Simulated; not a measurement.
# Lattice constants (Å) in related cells

A. AlP (zinc blende, F-43m)
B. GaP (zinc blende, F-43m)
C. AlAs (zinc blende, F-43m)
D. GaAs (zinc blende, F-43m)

Computed with an electronic-structure code (plane waves, PAW), its PAW set soft_1. Each column's cells are at rest at that level. No structure search was made; lower ones may exist. Distinct lengths of the conventional cell; for sheets those of the run's cell.

| system | PBE |
|---|---|
| A | 5.507 |
| B | 5.506 |
| C | 5.728 |
| D | 5.747 |

With PBE the first length is lowest for B and highest for D.

The program is an electronic-structure code.
